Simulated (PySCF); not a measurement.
# Si2⁺: basis, grid and Hamiltonian

Aim: see how much the energy and properties of Si2⁺ depend on the numerical set-up.

Method: method and basis as typed in the scripts; program: PySCF 2.14.0.

7 further runs of the same task are left out: 7 that didn't finish.

**1. Where the work starts**

Si2⁺: 2 atoms, charge 1, spin multiplicity 2.

Bond lengths: Si1–Si2 2.330 Å.

**2. The run that the others are compared with**

input.py reads:

```python
from pyscf import gto, scf, cc

mol = gto.M(
    atom='Si 0 0 0; Si 0 0 2.33',
    basis='def2-svpd',
    charge=1,
    spin=1,
    symmetry=True,
    verbose=3,
)
mf = scf.UHF(mol)
mf.kernel()
mycc = cc.CCSD(mf, frozen=10)
mycc.kernel()
e = mycc.eaccsd(nroots=3)[0]
print('roots (eV) =', (e*27.211386).round(3))
mf.dip_moment()
print('orbital energies (hartree):', [e[max(0, n-3):n+3].round(4) for e, n in zip(mf.mo_energy, mol.nelec)])
```

The run is started by

```bash
> OMP_NUM_THREADS=1 python input.py
```

The log of this run is left out.

It gives: E(SCF) = -577.301279 Eh, E(CCSD) − E(SCF) = -0.13767 Eh, ⟨S²⟩ = 1.856, attachment roots -8.093, -7.662, -7.662 eV.

⟨S²⟩ = 1.86 against 0.75 for a pure state: the determinant is spin-contaminated. The bond length is a typed value, not an optimised one. Positive EA roots mean that the added electron is unbound. The dipole of an ion depends on the origin.

**3. Aug-cc-pvdz**

Variant 1 changes basis set: def2-svpd → aug-cc-pvdz.

Edit input.py of step 2 so:

```diff
@@ -4,3 +4,3 @@
     atom='Si 0 0 0; Si 0 0 2.33',
-    basis='def2-svpd',
+    basis='aug-cc-pvdz',
     charge=1,
```

The run is started by

```bash
> OMP_NUM_THREADS=1 python input.py
```

Log:

```text
converged SCF energy = -577.492972710636  <S^2> = 1.8520339  2S+1 = 2.8996786
E(UCCSD) = -577.6299740653827  E_corr = -0.1370013547466024
roots (eV) = [-8.076 -7.673 -7.673]

WARN: System has nonzero charge 1; the dipole moment is origin-dependent.
Location of origin: [0. 0. 0.]

Dipole moment(X, Y, Z, Debye):  0.00000,  0.00000,  5.59573
orbital energies (hartree): [array([-0.6923, -0.5362, -0.5362, -0.2433, -0.2024, -0.2024]), array([-0.8788, -0.7241, -0.5769, -0.2195, -0.2195, -0.1373])]
```

Run time: 3.4 s. Hardware: 1 thread of Arm Neoverse V2, shared host; peak memory 0.3 GiB.

This run: E(SCF) = -577.492973 Eh (-5.2162 eV from the base), E(CCSD) − E(SCF) = -0.13700 Eh, ⟨S²⟩ = 1.852, attachment roots -8.076, -7.673, -7.673 eV.

⟨S²⟩ = 1.85 against 0.75 for a pure state: the determinant is spin-contaminated.

**4. Spin-free X2C on**

Variant 2 changes spin-free X2C: off → on.

Edit input.py of step 2 so:

```diff
@@ -11,2 +11,3 @@
 mf = scf.UHF(mol)
+mf = mf.sfx2c1e()
 mf.kernel()
```

The run is started by

```bash
> OMP_NUM_THREADS=1 python input.py
```

Log:

```text
converged SCF energy = -578.392185452477  <S^2> = 1.8553957  2S+1 = 2.9019963
E(UCCSD) = -578.5299080578619  E_corr = -0.137722605384874
roots (eV) = [-8.087 -7.654 -7.654]
Dipole moment(X, Y, Z, Debye):  0.00000, -0.00000,  5.59573
orbital energies (hartree): [array([-0.6925, -0.537 , -0.537 , -0.245 , -0.2034, -0.2034]), array([-0.8819, -0.7243, -0.5797, -0.2191, -0.2191, -0.1362])]
```

It took 2.3 s on 1 thread of Arm Neoverse V2, shared host.

This run: E(SCF) = -578.392185 Eh (-29.6851 eV from the base), E(CCSD) − E(SCF) = -0.13772 Eh, ⟨S²⟩ = 1.855, attachment roots -8.087, -7.654, -7.654 eV.

**5. Side by side**

| run | E(SCF) (hartree) | from base (eV) | gap, α spin (eV) | functions | after the SCF |
| --- | --- | --- | --- | --- | --- |
| base | -577.301279 | 0 | 7.95 | 48 | CCSD correlation -3.746 eV, core frozen, first root -8.09 eV |
| aug-cc-pvdz | -577.492973 | -5.2162 | 7.97 | 54 | CCSD correlation -3.728 eV, core frozen, first root -8.08 eV |
| spin-free X2C on | -578.392185 | -29.6851 | 7.95 | 48 | CCSD correlation -3.748 eV, core frozen, first root -8.09 eV |

Wall time on 1 thread of Arm Neoverse V2, shared host, start-up included: base 2.3 s; aug-cc-pvdz 3.4 s; spin-free X2C on 2.3 s.

Of the runs whose energies can be compared, “spin-free X2C on” moves the SCF energy most (-29.685 eV). aug-cc-pvdz (54 functions) gives an energy 5.22 eV lower than def2-svpd (48). Scalar relativity lowers the total energy by 29.69 eV, nearly all of it in the inner shells; a basis contracted without relativity catches only part of it.
